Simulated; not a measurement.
Program: an electronic-structure code.

input.yaml

```yaml
crystal:
  periodic: [false, false, false]
  atoms:
    - { symbol: C, position_ang: [-1.455859, -0.53178, 1.663233] }
    - { symbol: S, position_ang: [0.32449, -0.629663, 1.243783] }
    - { symbol: C, position_ang: [0.267047, -0.069803, -0.577736] }
    - { symbol: C, position_ang: [1.690894, -0.236698, -1.125582] }
    - { symbol: "N", position_ang: [-0.223797, 1.274043, -0.831374] }
    - { symbol: H, position_ang: [-1.852095, 0.496018, 1.524976] }
    - { symbol: H, position_ang: [-2.057554, -1.249286, 1.067262] }
    - { symbol: H, position_ang: [-1.547103, -0.795994, 2.734578] }
    - { symbol: H, position_ang: [-0.420059, -0.782412, -1.082267] }
    - { symbol: H, position_ang: [2.401481, 0.428925, -0.59185] }
    - { symbol: H, position_ang: [2.044794, -1.279454, -1.009849] }
    - { symbol: H, position_ang: [1.706056, 0.035535, -2.1996] }
    - { symbol: H, position_ang: [-1.202397, 1.364184, -0.52599] }
    - { symbol: H, position_ang: [0.311102, 1.947186, -0.260884] }
basis:
  gaussian: { orbitals: cc-pVDZ }
hamiltonian:
  xc: revpbe
neb:
  order_check: false
  images: 7
  f_tol: 0.05
  max_iterations: 8
  initial_path: idpp
  final_atoms:
    - { symbol: C, position_ang: [-1.42466198, -0.42795965, 1.71785637] }
    - { symbol: S, position_ang: [0.36164248, -0.44693165, 1.30990474] }
    - { symbol: C, position_ang: [0.27837377, -0.12760795, -0.56710069] }
    - { symbol: C, position_ang: [1.71929339, -0.23351587, -1.08454168] }
    - { symbol: "N", position_ang: [-0.32524521, 1.12487974, -0.98978864] }
    - { symbol: H, position_ang: [-1.50193384, -0.5703543, 2.8131272] }
    - { symbol: H, position_ang: [-1.89314714, 0.54501451, 1.46045615] }
    - { symbol: H, position_ang: [-1.97043496, -1.25224108, 1.21322797] }
    - { symbol: H, position_ang: [-0.33618118, -0.95600298, -0.98014699] }
    - { symbol: H, position_ang: [2.36081601, 0.55205934, -0.63254853] }
    - { symbol: H, position_ang: [2.16126942, -1.21921442, -0.84138647] }
    - { symbol: H, position_ang: [1.72644473, -0.09304622, -2.18374116] }
    - { symbol: H, position_ang: [-1.31129687, 1.16608256, -0.69720153] }
    - { symbol: H, position_ang: [0.14206137, 1.90963896, -0.50941673] }
  optimiser: quickmin
```

Launched with:

```bash
$ dft run input.yaml --threads 2 --pin off --max-ram 3072MiB --backend cpu --events-out ev --progress --plain --runs-dir out
```

**Question.** What happens when this is run?

**Answer.** The program refused the input.

```
Error: YAML parse error: error: line 43 column 14: unknown variant `quickmin`, expected one of quadratic_models, fire, lbfgs
  --> <input>:43:14
   |
41 |     - { symbol: H, position_ang: [-1.31129687, 1.16608256, -0.69720153] }
42 |     - { symbol: H, position_ang: [0.14206137, 1.90963896, -0.50941673] }
43 |   optimiser: quickmin
   |              ^ unknown variant `quickmin`, expected one of quadratic_models, fire, lbfgs
```

Run time: the revPBE/cc-pVDZ path search behind this (14 atoms in its input) lasted 0.02 s of wall time on 2 threads of Arm Neoverse V2. The host was shared, so the time is rough. The program was a development build.
